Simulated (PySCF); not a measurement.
Gas-phase reaction: CH3COOH + 2 C4H10 (isobutane) → 2 C2H5OH + 2 C3H6 (cyclic)

Energies from PySCF, thermal terms from the rigid-rotor harmonic-oscillator model, ideal gas at 1 bar. The comparison is the NASA 1993 polynomial table, which mixes measured and estimated data. † marks an energy on the PBE0/def2-TZVP geometry and frequencies; other levels use their own. MP2 freezes the core. 6-31G* has spherical d functions here. All species are closed-shell singlets. B3LYP is the form with VWN-RPA correlation. MP2 isn't extrapolated to the basis-set limit.

```tsv
level	ΔH°(298 K), kJ
table	338.9
B3LYP/6-31G*	?
BLYP/def2-TZVP†	?
HF/6-31G*	363.9
MP2/def2-SVP†	372.1
PBE/def2-SVP	346.6
PBE/def2-TZVP†	324.5
r2SCAN/def2-TZVP†	?
ωB97M-V/def2-TZVP†	339.9
ωB97X-V/def2-TZVP†	?
```

### Question
Some entries are withheld; supply them.

### Answer

- B3LYP/6-31G*, ΔH°(298 K), kJ: 362.4
- BLYP/def2-TZVP†, ΔH°(298 K), kJ: 325.1
- r2SCAN/def2-TZVP†, ΔH°(298 K), kJ: 344.6
- ωB97X-V/def2-TZVP†, ΔH°(298 K), kJ: 336.0
